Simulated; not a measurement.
One change: `FC1CC1` becomes `C=CC1CC1`.

PBE0-D4/def2-TZVP geometries, multiplicity 1. Each molecule was computed in one conformer, which needn't be the lowest.

| property | `FC1CC1` |
| --- | --- |
| size of the dipole moment (ωB97M-V/def2-TZVPP) / D | 1.70 |
| ideal-gas entropy at 298 K and 1 bar (rigid rotor, harmonic PBE0-D4/def2-TZVP) / J/(mol·K) | 272 |
| HOMO energy (PBE0/def2-TZVPP) / eV | -8.21 |
| size of the dipole moment (PBE/def2-TZVPP) / D | 1.59 |
| HOMO–LUMO gap (PBE/def2-TZVPP) / eV | 7.40 |
| LUMO energy (PBE0/def2-TZVPP) / eV | 1.58 |

(1) What does the change do to each property? (Estimate.)

Results:

(1) The program gave:
```tsv
property	`C=CC1CC1`	shift
size of the dipole moment (ωB97M-V/def2-TZVPP) / D	0.56	-1.14
ideal-gas entropy at 298 K and 1 bar (rigid rotor, harmonic PBE0-D4/def2-TZVP) / J/(mol·K)	303	31
HOMO energy (PBE0/def2-TZVPP) / eV	-6.86	1.35
size of the dipole moment (PBE/def2-TZVPP) / D	0.65	-0.94
HOMO–LUMO gap (PBE/def2-TZVPP) / eV	5.19	-2.21
LUMO energy (PBE0/def2-TZVPP) / eV	0.43	-1.15
```

With PBE0 the HOMO rises by 1.35 eV and the LUMO falls by 1.15 eV, so the gap narrows by about 2.50 eV. PBE moves the HOMO by 0.93 eV and ωB97M-V by 1.51 eV. The zero-point energy changes by 107.5 kJ/mol with +12 modes. Dipoles are sizes alone; their direction can turn.

Positive LUMOs are unbound, so they and the gaps depend on the basis.

Wall times of runs on species here (9 to 13 atoms): PBE0-D4/def2-TZVPP single point (2 runs), 2.6 to 2.8 s each; B97M-V/def2-TZVPP single point (2 runs), 8 to 10 s each; PBE0-D4/def2-TZVP relaxation (2 runs), 18 to 24 s each; PBE0-D4/def2-TZVP vibrational analysis (2 runs), 61 s to 3 min each. They ran on 2 to 4 threads of Intel Xeon Platinum 8259CL (where recorded). Some hosts were shared, and the program was a development build.
